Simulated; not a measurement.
in.yaml

```yaml
crystal:
  periodic: [false, false, false]
  atoms:
    - {symbol: Br, position_ang: [-2.132109, 0.369878, 0.000000]}
    - {symbol: H, position_ang: [-0.414109, 0.369878, 0.000000]}
    - {symbol: Si, position_ang: [1.074891, 0.369878, 0.000000]}
    - {symbol: H, position_ang: [1.471326, -1.109635, 0.000000]}
basis:
  gaussian: {orbitals: def2-TZVPP}
magnetization: {spin_polarized: false, initial_magnetization: 1}
correlation: {method: fci, electrons: all}
```

```sh
$ dft run in.yaml --threads 1 --pin off --events-out ev --progress --plain --max-ram 2393MiB
```

Problem. One thing in this input was set wrong on purpose, beside settings that are merely unusual. What is the gravest fault, and what does the program do?

Solution. Too large for memory. How the run ends: out of memory.
```
1368 factors; integrals over basis functions are off by at most 2.3e-7 eV
mean field evaluation 1: about -77888.3588 eV, gradient 1.5e1 eV
mean field evaluation 2: about -77888.3615 eV, gradient 1.5e1 eV
mean field evaluation 4: about -77889.6576 eV, gradient 2.1e0 eV
mean field evaluation 8: about -77889.7630 eV, gradient 6.6e-1 eV
mean field evaluation 16: about -77889.7839 eV, gradient 1.5e-6 eV
mean field evaluation 32: about -77889.1613 eV, gradient 1.7e0 eV
mean field -77889.78392820 eV, -2862.3967637696 hartree, gradient 2.1e-6 eV, S^2 0.750000; 4 other end points of the search recorded, 0 dependent functions left out
mean field evaluation 64: about -77890.0720 eV, gradient 5.7e-1 eV
mean field evaluation 96: about -77890.1076 eV, gradient 7.0e-1 eV
reference -77889.78392820 eV, -2862.3967637696 hartree; 26, 25 occupied and 92, 93 virtual orbitals, 1368 factors
Error: with its determinants' occupation strings, the run needs more than 1.7e10 GiB of memory, and 2.33 GiB are given
refused for memory
```

Timing: the run behind this (4 atoms in its input) lasted 21 s of wall time on one thread of Arm Neoverse V2. The host was shared with other jobs. The program was a development build.
